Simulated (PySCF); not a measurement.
Compound: propargylamine, C₃H₅N.
Cartesian coordinates in Å at the PBE0-D3(BJ)/def2-SVP level; atoms count from 1:
```
atom  x, y, z in Å
C1     2.033   -0.238   -0.364
C2     0.876   -0.317   -0.010
C3    -0.534   -0.365    0.395
N4    -1.354    0.754   -0.031
H5     3.058   -0.170   -0.677
H6    -0.585   -0.448    1.494
H7    -0.980   -1.300    0.013
H8    -1.325    0.833   -1.046
H9    -0.959    1.622    0.326
```

The closed-shell ground state was solved at several levels (PySCF, density fitting, gas phase, non-relativistic).

```json
{"level": "CAM-B3LYP/def2-SVPD", "basis functions": "120", "HOMO (eV)": "-8.77", "LUMO (eV)": "1.20", "gap (eV)": "9.97", "dipole (D)": "0.84"}
{"level": "B3LYP/pcJ-1", "basis functions": "158", "HOMO (eV)": "-6.94", "LUMO (eV)": "0.56", "gap (eV)": "7.50", "dipole (D)": "0.85"}
{"level": "PBE0/pcSseg-1", "basis functions": "93", "HOMO (eV)": "-7.23", "LUMO (eV)": "0.82", "gap (eV)": "8.05", "dipole (D)": "0.85"}
```

Question: What might wB97X-D/pcSseg-2 (214 basis functions) give for the same quantities?

Answer: HOMO -9.23 eV, LUMO 2.12 eV, gap 11.35 eV, dipole 0.80 D.

Question: Over all these levels, which gives the widest orbital gap and which the narrowest?

Answer: wB97X-D/pcSseg-2 (range-separated hybrid) has the widest, 11.35 eV, and B3LYP/pcJ-1 (global hybrid, 20 % exact exchange) the narrowest, 7.50 eV. Functional and basis both differ between the two, so the spread mixes both effects.

Question: How far do the dipole and the HOMO energy spread over the levels?

Answer: The dipole runs from 0.80 to 0.85 D (mean 0.83 D) and the HOMO from -9.23 to -6.94 eV.

One conformer stands for the species.

Wall time of the runs with 9 atoms in the input: PBE0/pcSseg-1 NMR shielding, 5 s; B3LYP/pcJ-1 indirect spin-spin coupling, 17 s; wB97X-D/pcSseg-2 NMR shielding, 19 s; TDDFT CAM-B3LYP/def2-SVPD, 37 s. They ran on one thread (processor not recorded). The times give a sense of scale, and aren't a controlled comparison.
